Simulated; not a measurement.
Someone proposes this structure and relaxes it. NH3, start shape: trigonal planar.

```xyz
4

N      0.0000     0.0000     0.0000
H      1.0723     0.0000     0.0000
H     -0.5362     0.9287     0.0000
H     -0.5362    -0.9287     0.0000
```
Charge 0, spin multiplicity 1.

Calculation: frozen-core CCSD(T)/def2-TZVP, restricted as run.

After 4 energy evaluations the energy has fallen by 33.44 kJ/mol and the intended bonds are there, in a shape that is trigonal planar. The end point (D3h): first-order saddle, 860i cm⁻¹. The lowest imaginary mode moves mainly H2, H3, H4. The symmetry of the start probably held the run here.
Displaced along the imaginary mode, the structure relaxes by a further 22.94 kJ/mol and now the bonds are those of the previous point, in a shape that is pyramidal, angles summing to 320° (now against before: sorted bond angles differing by up to 13°). The end point (C3v): minimum.

Final distances N1–H2 1.016 Å, N1–H3 1.016 Å, N1–H4 1.016 Å; angles at N1 107, 107, 107°.

Bonds are judged by distance (1.2 times the sum of covalent radii, 1.32 for bridging hydrogen, 1.5 where pieces are held stiffly; atoms across a flat four-ring of two O, N, S or halogen bridges, and doubly bridged s-block atoms, are not joined).

The first relaxation and Hessian took about 14 core-seconds (a rough figure).
